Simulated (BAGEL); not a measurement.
**CF (SMILES [C]F) at CASPT2(11,8)/6-31G(d) (density fitting with cc-pvqz-jkfit, spherical functions)**

Aim: the vertical doublet–quartet gap of CF at CASPT2(11,8)/6-31G* (density fitting with cc-pvqz-jkfit, spherical functions), from 2 runs. 

The results are computed with BAGEL 1.2.2.

1 further run of the same task is left out (set aside as unsound or not needed).

## 1. The system as given

CF: 2 atoms, total charge 0, spin state doublet. As SMILES, `[C]F`. The shape is that of a PBE0-D4/def2-TZVP optimisation.

Bond lengths: C1–F2 1.268 Å.

## 2. A single-point energy at CASPT2(11,8)/6-31G(d) (density fitting with cc-pvqz-jkfit, spherical functions)

calc.json

```json
{ "bagel" : [

{
  "title" : "molecule",
  "basis" : "6-31gs.json",
  "df_basis" : "cc-pvqz-jkfit",
  "angstrom" : "true",
  "geometry" : [
    { "atom" : "C", "xyz" : [    0.000000,    0.000000,    0.003080 ] },
    { "atom" : "F", "xyz" : [    0.000000,    0.000000,    1.271320 ] }
  ]
},
{ "title" : "hf", "charge" : 1 },
{ "title" : "casscf", "nstate" : 1, "nact" : 8, "nclosed" : 2, "nspin" : 1, "maxiter" : 200, "natocc" : "true" },
{ "title" : "print", "file" : "orbitals.molden", "orbitals" : "true" },
{ "title" : "smith", "method" : "caspt2", "ms" : "true", "xms" : "true", "sssr" : "true", "shift" : 0.0, "ncore" : 2 }

]}
```

The basis set 6-31G* is read from a file made from the Basis Set Exchange's data (not shown).

Run with:

```
$ BAGEL_NUM_THREADS=1 BAGEL calc.json > calc.out
```

Standard output:

```text
* using 1 threads per process

  ===============================================================
  ===============================================================

  *** Geometry ***

  { "atom" : "C", "xyz" : [      0.000000,      0.000000,      0.005820 ] },
  { "atom" : "F", "xyz" : [      0.000000,      0.000000,      2.402447 ] },

  Number of auxiliary basis functions:      212

  Since a DF basis is specified, we compute 2- and 3-index integrals:
    o Being stored without compression. Storage requirement is 0.001 GB

  Number of basis functions:       28
  Number of electrons      :       15

    * METHOD: MOLECULE                             0.02

  *** RHF ***

  === Nuclear Repulsion ===
    22.5316733238

      * DIIS with orbital gradients will be used.

  === RHF iteration (6-31gs.json) ===
      0       -136.70984931          0.04479863           0.00
      1       -136.75769933          0.03911089           0.00
      2       -136.82246163          0.00285310           0.00
      3       -136.82336380          0.00093648           0.00
      4       -136.82351470          0.00026300           0.00
      5       -136.82352530          0.00004581           0.00
      6       -136.82352552          0.00000458           0.00
      7       -136.82352552          0.00000038           0.00
      8       -136.82352552          0.00000010           0.00
      9       -136.82352552          0.00000002           0.00
     10       -136.82352552          0.00000000           0.00
    * SCF iteration converged.

    * Permanent dipole moment:
           (   -0.000000,    -0.000000,     0.852105) a.u.

    * METHOD: HF                                   0.05

  ---------------------------
      CASSCF calculation
  ---------------------------

    * nstate   :      1
    * nclosed  :      2
    * nact     :      8
    * nvirt    :     18
  === CASSCF iteration (6-31gs.json) ===

    * Using the second-order algorithm

      0  0      -137.17570560     4.38e-02      0.02

      1  0      -137.22440530     6.18e-03      0.03

      2  0      -137.23336942     2.91e-03      0.03

[... 51 lines of this table left out ...]

     29  0      -137.23785680     5.86e-09      0.03

    * Second-order optimization converged. *

     guess   0:   closed 11111...             open .....1..

  === FCI iteration ===

      0  0      -137.16037241     1.16e-02      0.00
      1  0      -137.23006914     4.10e-03      0.00
      2  0      -137.23713742     1.16e-03      0.00
      3  0      -137.23780518     2.82e-04      0.00
      4  0      -137.23785103     9.00e-05      0.00
      5  0      -137.23785624     2.60e-05      0.00
[... 7 lines of this table left out ...]
     13  0      -137.23785680     1.86e-10      0.00
     14  0 *    -137.23785680     3.78e-11      0.00

     * ci vector, state   0, <S^2> = 0.7500
       22222a..     0.9845783429
       2222.a2.     0.0777589533
       222.2a.2     0.0721138506
       222baaba     0.0539686416
       222abaab     0.0538176131

    * METHOD: CASSCF                               1.05

    * METHOD: PRINT                                0.00

  === SMITH program ===

    * freezing 2 orbitals

    * Approximate memory requirement for SMITH calulation per MPI process:
      o Storage requirement for T-amplitude, lambda, and residual is 0.00 GB
      o Storage requirement for MO integrals is 0.00 GB
    * Calculating and saving rdm4f

    * Zeroth order energy : state  0       -9.7097203437

    * CASPT2 iteration is performed using redundant basis

      ---- iteration ----

        0    -0.18044030     0.01594837      0.06
        1    -0.18253977     0.00200340      0.06
        2    -0.18260904     0.00035274      0.06
        3    -0.18261062     0.00005531      0.06
        4    -0.18261069     0.00000916      0.06
        5    -0.18261069     0.00000122      0.06
        6    -0.18261069     0.00000023      0.06

      -------------------

    * CASPT2 energy : state  0     -137.4204674866
        reference weight              0.9557394899

    * METHOD: SMITH                                1.27

  ===============================================================
```

It took 2.5 s on 1 thread of Arm Neoverse V1, shared host.

## 3. The quartet

job.json

```json
{ "bagel" : [

{
  "title" : "molecule",
  "basis" : "6-31gs.json",
  "df_basis" : "cc-pvqz-jkfit",
  "angstrom" : "true",
  "geometry" : [
    { "atom" : "C", "xyz" : [    0.000000,    0.000000,    0.003080 ] },
    { "atom" : "F", "xyz" : [    0.000000,    0.000000,    1.271320 ] }
  ]
},
{ "title" : "hf", "charge" : 1 },
{ "title" : "casscf", "nstate" : 1, "nact" : 8, "nclosed" : 2, "nspin" : 3, "maxiter" : 200, "natocc" : "true" },
{ "title" : "print", "file" : "orbitals.molden", "orbitals" : "true" },
{ "title" : "smith", "method" : "caspt2", "ms" : "true", "xms" : "true", "sssr" : "true", "shift" : 0.0, "ncore" : 2 }

]}
```

The basis set 6-31G* is read from a file made from the Basis Set Exchange's data (not shown).

Run with:

```
$ BAGEL_NUM_THREADS=1 BAGEL job.json > job.out
```

Standard output:

```text
* using 1 threads per process

  ===============================================================
  ===============================================================

  *** Geometry ***

  { "atom" : "C", "xyz" : [      0.000000,      0.000000,      0.005820 ] },
  { "atom" : "F", "xyz" : [      0.000000,      0.000000,      2.402447 ] },

  Number of auxiliary basis functions:      212

  Since a DF basis is specified, we compute 2- and 3-index integrals:
    o Being stored without compression. Storage requirement is 0.001 GB

  Number of basis functions:       28
  Number of electrons      :       15

    * METHOD: MOLECULE                             0.02

  *** RHF ***

  === Nuclear Repulsion ===
    22.5316733238

      * DIIS with orbital gradients will be used.

  === RHF iteration (6-31gs.json) ===
      0       -136.70984931          0.04479863           0.00
      1       -136.75769933          0.03911089           0.00
      2       -136.82246163          0.00285310           0.00
      3       -136.82336380          0.00093648           0.00
      4       -136.82351470          0.00026300           0.00
      5       -136.82352530          0.00004581           0.00
      6       -136.82352552          0.00000458           0.00
      7       -136.82352552          0.00000038           0.00
      8       -136.82352552          0.00000010           0.00
      9       -136.82352552          0.00000002           0.00
     10       -136.82352552          0.00000000           0.00
    * SCF iteration converged.

    * Permanent dipole moment:
           (   -0.000000,    -0.000000,     0.852105) a.u.

    * METHOD: HF                                   0.07

  ---------------------------
      CASSCF calculation
  ---------------------------

    * nstate   :      1
    * nclosed  :      2
    * nact     :      8
    * nvirt    :     18
  === CASSCF iteration (6-31gs.json) ===

    * Using the second-order algorithm

      0  0      -137.07129922     3.96e-02      0.01

      1  0      -137.11035211     3.38e-03      0.03

      2  0      -137.11629909     9.93e-04      0.03

      3  0      -137.11642620     3.02e-04      0.03

      4  0      -137.11643330     8.73e-05      0.03

      5  0      -137.11643383     2.41e-05      0.03

      6  0      -137.11643387     6.53e-06      0.03

      7  0      -137.11643387     1.75e-06      0.03

      8  0      -137.11643387     4.74e-07      0.03

      9  0      -137.11643387     1.31e-07      0.02

     10  0      -137.11643387     3.78e-08      0.02

     11  0      -137.11643387     1.14e-08      0.02

     12  0      -137.11643387     3.65e-09      0.02

    * Second-order optimization converged. *

     guess   0:   closed 1111....             open ....111.

  === FCI iteration ===

      0  0      -137.07983513     1.26e-02      0.00
      1  0      -137.11316127     3.74e-03      0.00
      2  0      -137.11618324     1.01e-03      0.00
      3  0      -137.11642121     2.42e-04      0.00
      4  0      -137.11643269     7.12e-05      0.00
      5  0      -137.11643373     2.46e-05      0.00
      6  0      -137.11643386     7.26e-06      0.00
      7  0      -137.11643387     1.91e-06      0.00
      8  0      -137.11643387     6.02e-07      0.00
      9  0      -137.11643387     1.95e-07      0.00
     10  0      -137.11643387     5.37e-08      0.00
     11  0      -137.11643387     1.22e-08      0.00
     12  0      -137.11643387     2.67e-09      0.00
     13  0      -137.11643387     6.14e-10      0.00
     14  0      -137.11643387     1.19e-10      0.00
     15  0 *    -137.11643387     2.71e-11      0.00

     * ci vector, state   0, <S^2> = 3.7500
       2222aaa.     0.9916965340
       222.aaa2     0.0749899789

    * METHOD: CASSCF                               0.34

    * METHOD: PRINT                                0.00

  === SMITH program ===

    * freezing 2 orbitals

    * Approximate memory requirement for SMITH calulation per MPI process:
      o Storage requirement for T-amplitude, lambda, and residual is 0.00 GB
      o Storage requirement for MO integrals is 0.00 GB
    * Calculating and saving rdm4f

    * Zeroth order energy : state  0       -8.4672216278

    * CASPT2 iteration is performed using redundant basis

      ---- iteration ----

        0    -0.19014240     0.01182783      0.06
        1    -0.19102474     0.00099819      0.06
        2    -0.19103860     0.00009335      0.06
        3    -0.19103870     0.00001186      0.06
        4    -0.19103871     0.00000147      0.06
        5    -0.19103871     0.00000016      0.06

      -------------------

    * CASPT2 energy : state  0     -137.3074725769
        reference weight              0.9545717406

    * METHOD: SMITH                                1.08

  ===============================================================
```

It took 1.6 s on 1 thread of Arm Neoverse V1, shared host.

## 4. Results

At CASPT2(11,8)/6-31G* (density fitting with cc-pvqz-jkfit, spherical functions), 2 core orbitals frozen:

| quantity | value |
| --- | --- |
| doublet: total energy | -137.42047 Eh |
| quartet: total energy | -137.30747 Eh |
| vertical energy of the quartet above the doublet | 3.075 eV |

**Reading.** At this shape the quartet lies 3.07 eV (71 kcal/mol) above the doublet.
